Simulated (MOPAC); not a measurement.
# C3H4F2 (SMILES FC1(F)CC1) at PM3

What is the adiabatic ionisation energy of C3H4F2 at PM3? 

The calculation is run with MOPAC 23.2.5.

4 further runs of the same task are left out: 2 that didn't finish, 2 set aside as unsound or not needed.

### 1 The system as given

C3H4F2 has 9 atoms, charge 0, and is taken as a singlet. As SMILES, `FC1(F)CC1`. All atoms were displaced at random from a relaxed shape. The run starts from this shape.

Bond lengths: F1–C2 1.354 Å, C2–F3 1.333 Å, C2–C4 1.469 Å, C2–C5 1.474 Å, C4–C5 1.544 Å, C4–H6 1.093 Å, C4–H7 1.076 Å, C5–H8 1.096 Å, C5–H9 1.065 Å. Some angles: F1–C2–F3 110.6°, F1–C2–C4 118.3°, F1–C2–C5 118.0°, F3–C2–C4 119.1°, F3–C2–C5 120.6°, C4–C2–C5 63.3°, C2–C4–C5 58.5°, C2–C5–C4 58.2°, C2–C4–H6 118.4°, C2–C4–H7 117.8°.

### 2 A geometry optimisation at PM3

Input file calc.mop:

```
EF GRADIENTS DISP GNORM=0.01 PRECISE CYCLES=300 PM3 AUX(PRECISION=6) T=10M THREADS=1
C3H4F2, PM3

F      1.664450 +1    -0.823379 +1     0.508349 +1
C      0.570782 +1    -0.526098 +1    -0.231795 +1
F      0.586635 +1    -1.198945 +1    -1.382415 +1
C      0.076014 +1     0.856959 +1    -0.219872 +1
C     -0.698293 +1    -0.281947 +1     0.477365 +1
H      0.557646 +1     1.575356 +1     0.448487 +1
H     -0.318037 +1     1.256185 +1    -1.137961 +1
H     -1.610385 +1    -0.607725 +1    -0.036100 +1
H     -0.721912 +1    -0.297188 +1     1.541760 +1
```

Command:

```sh
$ mopac calc.mop
```

calc.out:

```text
MOPAC v23.2.5
PM3 CALCULATION RESULTS
[...]
 *  GNORM      - EXIT WHEN GRADIENT NORM DROPS BELOW 0.010
[...]
           Empirical Formula: C3 H4 F2  =     9 atoms
      MOLECULAR POINT GROUP   :   C2v
[...]
 CYCLE:     1 TIME:   0.004 TIME LEFT: 10.00M  GRAD.:    89.209 HEAT: -72.98856
[...]
 CYCLE:    27 TIME:   0.000 TIME LEFT: 10.00M  GRAD.:     0.009 HEAT: -78.59145
[...]
     SCF FIELD WAS ACHIEVED
[...]
                              SUM =        -78.59145 KCAL/MOL = FINAL HEAT OF FORMATION
          TOTAL ENERGY            =      -1297.33262 EV
          ELECTRONIC ENERGY       =      -3576.36778 EV
          CORE-CORE REPULSION     =       2279.03516 EV
          COSMO AREA              =        103.04 SQUARE ANGSTROMS
          COSMO VOLUME            =         87.75 CUBIC ANGSTROMS
          GRADIENT NORM           =          0.00929          =       0.00310 PER ATOM
          IONIZATION POTENTIAL    =         11.763026 EV
          HOMO LUMO ENERGIES (EV) =        -11.763  1.505
          NO. OF FILLED LEVELS    =         15
          MOLECULAR WEIGHT        =         78.0614         POINT GROUP:  C2v
[...]
                             CARTESIAN COORDINATES
   1    F        1.690329216    -0.874667332     0.457172596
   2    C        0.584618605    -0.525501509    -0.226392525
   3    F        0.648254131    -1.239204891    -1.365844733
   4    C        0.034472812     0.881550796    -0.193320443
   5    C       -0.727549452    -0.239905217     0.466567392
   6    H        0.526009357     1.642159861     0.422968818
   7    H       -0.351804452     1.335011533    -1.112619862
   8    H       -1.663996709    -0.596158638     0.023733827
   9    H       -0.786144953    -0.289002593     1.559315549
           Empirical Formula: C3 H4 F2  =     9 atoms
      MOLECULAR POINT GROUP   :   C2v
[...]
              NET ATOMIC CHARGES AND DIPOLE CONTRIBUTIONS
  ATOM NO.   TYPE          CHARGE      No. of ELECS.   s-Pop       p-Pop
    1          F          -0.111269        7.1113     1.76368     5.34759
    2          C           0.169971        3.8300     1.16220     2.66783
    3          F          -0.111271        7.1113     1.76368     5.34759
    4          C          -0.172075        4.1721     1.17427     2.99780
    5          C          -0.172085        4.1721     1.17427     2.99781
    6          H           0.099183        0.9008     0.90082
    7          H           0.099181        0.9008     0.90082
    8          H           0.099186        0.9008     0.90081
    9          H           0.099180        0.9008     0.90082
 DIPOLE           X         Y         Z       TOTAL
 POINT-CHG.    -1.284     1.167     0.501     1.806
 HYBRID        -0.255     0.232     0.099     0.359
 SUM           -1.539     1.399     0.600     2.165
[...]
 * JOB ENDED NORMALLY *
[...]
```

It took 0.1 s on 1 thread of Arm Neoverse N1, shared host.

The path in brief:

| step | energy from the first frame kept (eV) | largest force (eV/Å) |
| --- | --- | --- |
| 0 | 0.0000 | 1.9908 |
| 2 | -0.0456 | 4.6121 |
| 4 | -0.1925 | 1.2643 |
| 6 | -0.2227 | 1.1324 |
| 8 | -0.2374 | 0.2561 |
| 10 | -0.2409 | 0.2085 |
| 12 | -0.2424 | 0.1192 |
| 14 | -0.2429 | 0.0285 |
| 16 | -0.2429 | 0.0077 |
| 18 | -0.2430 | 0.0045 |
| 20 | -0.2430 | 0.0011 |
| 22 | -0.2430 | 0.0011 |
| 24 | -0.2430 | 0.0004 |
| 26 | -0.2430 | 0.0002 |

After the run. Bond lengths: F1–C2 1.346 Å, C2–F3 1.346 Å, C2–C4 1.511 Å, C2–C5 1.511 Å, C4–C5 1.508 Å, C4–H6 1.095 Å, C4–H7 1.095 Å, C5–H8 1.095 Å, C5–H9 1.095 Å. Some angles: F1–C2–F3 104.7°, F1–C2–C4 122.0°, F1–C2–C5 122.0°, F3–C2–C4 122.0°, F3–C2–C5 122.0°, C4–C2–C5 59.9°, C2–C4–C5 60.1°, C2–C5–C4 60.1°, C2–C4–H6 119.7°, C2–C4–H7 119.7°.

### 3 The doublet cation: a geometry optimisation at PM3

Input file mol.mop:

```
PM3 GNORM=0.05 CYCLES=300 UHF DOUBLET CHARGE=1 DISP THREADS=1 AUX(PRECISION=6)
C3H4F2

F      1.690329 +1    -0.874667 +1     0.457173 +1
C      0.584619 +1    -0.525502 +1    -0.226393 +1
F      0.648254 +1    -1.239205 +1    -1.365845 +1
C      0.034473 +1     0.881551 +1    -0.193320 +1
C     -0.727549 +1    -0.239905 +1     0.466567 +1
H      0.526009 +1     1.642160 +1     0.422969 +1
H     -0.351804 +1     1.335012 +1    -1.112620 +1
H     -1.663997 +1    -0.596159 +1     0.023734 +1
H     -0.786145 +1    -0.289003 +1     1.559316 +1
```

Command:

```sh
$ mopac mol.mop
```

mol.out:

```text
MOPAC v23.2.5
PM3 CALCULATION RESULTS
[...]
 *  GNORM      - EXIT WHEN GRADIENT NORM DROPS BELOW 0.050
[...]
           Empirical Formula: C3 H4 F2  =     9 atoms
      MOLECULAR POINT GROUP   :   C2v
[...]
 CYCLE:     1 TIME:   0.004 TIME LEFT:  2.00D  GRAD.:   174.176 HEAT:  216.8583
[...]
 CYCLE:   150 TIME:   0.004 TIME LEFT:  2.00D  GRAD.:     0.035 HEAT:  149.1707
[...]
     SCF FIELD WAS ACHIEVED
[...]
                              SUM =        149.17070 KCAL/MOL = FINAL HEAT OF FORMATION
          TOTAL ENERGY            =      -1287.45592 EV
          ELECTRONIC ENERGY       =      -3473.11182 EV
          CORE-CORE REPULSION     =       2185.65590 EV
          COSMO AREA              =        107.03 SQUARE ANGSTROMS
          COSMO VOLUME            =         91.25 CUBIC ANGSTROMS
          GRADIENT NORM           =          0.03520          =       0.01173 PER ATOM
          IONIZATION POTENTIAL    =         15.033342 EV
          ALPHA SOMO LUMO (EV)    =        -15.033 -8.665
          BETA  SOMO LUMO (EV)    =        -18.515 -8.441
          NO. OF ALPHA ELECTRONS  =         15
          NO. OF BETA  ELECTRONS  =         14
          MOLECULAR WEIGHT        =         78.0614         POINT GROUP:  Cs
[...]
                             CARTESIAN COORDINATES
   1    F        1.866365498    -0.563766527     0.016883694
   2    C        0.648908359    -0.878462076    -0.283765737
   3    F        0.600736321    -2.097627590    -0.720951005
   4    C       -0.266596881     1.341405154     0.360804330
   5    C       -0.527690810     0.000181211    -0.156979871
   6    H        0.716733362     1.692296856     0.656337081
   7    H       -1.093397756     2.039392869     0.464927052
   8    H       -1.035461877     0.060347119    -1.158899539
   9    H       -1.294329198    -0.520708772     0.480430148
           Empirical Formula: C3 H4 F2  =     9 atoms
      MOLECULAR POINT GROUP   :   Cs
[...]
              NET ATOMIC CHARGES AND DIPOLE CONTRIBUTIONS
  ATOM NO.   TYPE          CHARGE      No. of ELECS.   s-Pop       p-Pop
    1          F           0.037973        6.9620     1.73676     5.22526
    2          C           0.583513        3.4165     1.24207     2.17442
    3          F           0.029466        6.9705     1.74013     5.23041
    4          C          -0.177657        4.1777     1.22383     2.95383
    5          C          -0.115079        4.1151     1.14946     2.96561
    6          H           0.130510        0.8695     0.86949
    7          H           0.143434        0.8566     0.85657
    8          H           0.183817        0.8162     0.81618
    9          H           0.184023        0.8160     0.81598
 DIPOLE           X         Y         Z       TOTAL
 POINT-CHG.    -2.208     0.618    -0.128     2.296
 HYBRID         0.005    -0.199    -0.068     0.211
 SUM           -2.203     0.419    -0.196     2.251
[...]
                    (S**2)  =    0.768100
[...]
 * JOB ENDED NORMALLY *
[...]
```

Run time: 0.47 s. Hardware: 1 thread of Arm Neoverse N1, shared host.

Steps, from the record of the run:

```
step  energy from the first frame kept (eV)  largest force (eV/Å)
   0                                 0.0000                4.7199
   6                                -1.4976                4.9069
  12                                -2.5666                1.2800
  18                                -2.7739                0.6873
  24                                -2.8023                0.0369
  30                                -2.8028                0.0138
  36                                -2.8035                0.0334
  42                                -2.8128                0.0307
  48                                -2.8299                0.1245
  54                                -2.8303                0.0482
  60                                -2.8327                0.0567
  66                                -2.8357                0.0509
  72                                -2.8508                0.1256
  78                                -2.8632                0.0598
  84                                -2.8639                0.0600
  90                                -2.8641                0.0604
  96                                -2.8641                0.0608
 102                                -2.8957                0.4905
 108                                -2.9238                0.3051
 114                                -2.9298                0.1426
 120                                -2.9311                0.0387
 126                                -2.9338                0.1208
 132                                -2.9344                0.0986
 138                                -2.9351                0.0218
 144                                -2.9352                0.0092
 149                                -2.9352                0.0008
```

After the run. Bond lengths: F1–C2 1.293 Å, C2–F3 1.296 Å, C2–C5 1.474 Å, C4–C5 1.461 Å, C4–H6 1.085 Å, C4–H7 1.087 Å, C5–H8 1.125 Å, C5–H9 1.125 Å. Some angles: F1–C2–F3 110.0°, F1–C2–C5 125.9°, F3–C2–C5 124.1°, C2–C5–C4 115.8°, C2–C5–H8 108.4°, C2–C5–H9 108.5°, C4–C5–H8 110.3°, C4–C5–H9 110.2°, C5–C4–H6 123.7°, C5–C4–H7 119.2°.

### 4 What came out

At PM3:

| quantity | value |
| --- | --- |
| run 1, PM3: total energy at the end | -47.67609 Eh |
| run 1, PM3: dipole moment | 2.16 D |
| run 1, PM3: HOMO energy | -11.76 eV |
| run 1, PM3: LUMO energy | 1.50 eV |
| run 1, PM3: HOMO–LUMO gap | 13.27 eV |
| run 1, PM3: heat of formation | -78.6 kcal/mol |
| doublet cation: total energy at the end | -47.31313 Eh |
| doublet cation: HOMO energy (over α and β) | -15.03 eV |
| doublet cation: LUMO energy (over α and β) | -8.66 eV |
| doublet cation: heat of formation | 149.2 kcal/mol |
| doublet cation: ⟨S²⟩ | 0.768 |
| adiabatic ionisation energy (to the doublet cation, no zero-point term) | 9.877 eV |

What this shows: The adiabatic ionisation energy (to the doublet cation, no zero-point term) is 9.88 eV (953 kJ/mol). The second species lost a bond as it relaxed, so this leads to another structure. The optimisation (run 1, PM3) took 26 steps and changed the energy by -0.243 eV. The optimisation (doublet cation) took 149 steps and changed the energy by -2.935 eV. Bonds broke or formed on the way.
